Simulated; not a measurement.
`N=C(F)CCl`. Total charge 0; spin multiplicity 1.

```xyz
8

N     0.425   -1.602   -0.343
C     0.104   -0.652    0.386
F    -0.022   -0.851    1.704
C    -0.200    0.788    0.098
Cl   -0.068    1.183   -1.615
H     0.481   -1.301   -1.313
H    -1.213    1.015    0.430
H     0.494    1.420    0.654
```

Problem. Give the diagnostics of a CCSD(T)/def2-TZVPP run (frozen core). (An estimate is asked.)

Solution. Computed: T1 = 0.0119, largest single amplitude 0.023, largest double 0.055, (T) share of the correlation energy 4.0 %, 9 CCSD cycles. The RHF solution is stable towards an unrestricted one. T1 lies under the customary mark of 0.02 for closed shells.
